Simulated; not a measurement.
## C2H5NOS, SMILES NC(S)C=O: a geometry optimisation

Run with the DFT code, driven from Python.

Input file `c2h5nos.xyz`:
```text
10

N    -1.20860   -0.07030    0.36050
C     0.09580   -0.42320   -0.02820
S     1.07890   -0.51950    1.44740
C     0.78660    0.60400   -0.99120
O     0.08220    1.49300   -1.54660
H    -1.18600    0.88510    0.83620
H    -1.72970    0.21550   -0.50860
H     0.12060   -1.37730   -0.53100
H     0.26440   -1.29180    2.17590
H     1.77890    0.43340   -1.21140
```

`c2h5nos.py`:
```python
import dft
import numpy as np

SETTINGS = {
    "basis_set": "def2-SVP",
    "xc": "cam_b3lyp",
}


def main() -> None:
    system = dft.Crystal.molecule_from_extxyz("c2h5nos.xyz")

    calc = (
        system.calculation()
        .basis(gaussian=SETTINGS["basis_set"])
        .functional(SETTINGS["xc"])
    )
    symbols = [site.symbol for site in system.cartesian_sites]
    start = np.array([site.position_ang for site in system.cartesian_sites], dtype=float)
    data = calc.relax(force_tolerance=0.01, max_steps=100).run(threads=1).report
    end = np.array(data["positions_ang"])

    print(f"E = {data['free_energy_ev']:.6f} eV = {data['free_energy_ev'] / 27.211386246:.7f} Ha")
    print("converged:", data["converged"], " doubts:", data["published_state_doubts"] or "none")

    print("final positions (A) and the move of each atom")
    for symbol, xyz, old in zip(symbols, end, start):
        print(f"{symbol:2s} {xyz[0]:10.5f} {xyz[1]:10.5f} {xyz[2]:10.5f}   {np.linalg.norm(xyz - old):7.4f}")
    with open("c2h5nos_opt.xyz", "w") as handle:
        handle.write(f"{len(symbols)}\nrelaxed C2H5NOS\n")
        handle.writelines(f"{s:2s} {x:11.6f} {y:11.6f} {z:11.6f}\n" for s, (x, y, z) in zip(symbols, end))


if __name__ == "__main__":
    main()
```

```console
$ python c2h5nos.py
E = -16517.207659 eV = -606.9961857 Ha
converged: True  doubts: none
final positions (A) and the move of each atom
N    -1.27482    0.01481    0.34100    0.1096
C     0.06904   -0.35019    0.00055    0.0829
S     1.15094   -0.46340    1.47768    0.0962
C     0.76219    0.59463   -0.97300    0.0319
O     0.20485    1.53537   -1.46509    0.1532
H    -1.28075    0.95355    0.74010    0.1513
H    -1.84309    0.05880   -0.50526    0.1935
H     0.07118   -1.34184   -0.48613    0.0756
H     0.39826   -1.39808    2.09015    0.1912
H     1.82531    0.34525   -1.21700    0.0998
```

It writes `c2h5nos_opt.xyz`:
```text
10
relaxed C2H5NOS
N    -1.274822    0.014805    0.340997
C     0.069036   -0.350193    0.000550
S     1.150939   -0.463402    1.477676
C     0.762187    0.594632   -0.972996
O     0.204851    1.535375   -1.465091
H    -1.280746    0.953551    0.740105
H    -1.843091    0.058799   -0.505263
H     0.071183   -1.341835   -0.486133
H     0.398255   -1.398082    2.090155
H     1.825307    0.345250   -1.217001
```

Total energies depend on the basis set; only differences at equal settings carry meaning. The end point is the stationary point reached from this start; no frequency run checks that it is a minimum, and the basis set is modest. Hardware and time: 67 s on 1 thread of Intel(R) Xeon(R) 6975P-C (Granite Rapids) (shared host), peak memory 0.32 GiB.

(Lines on the test bed's own set-up are left out of the output.)
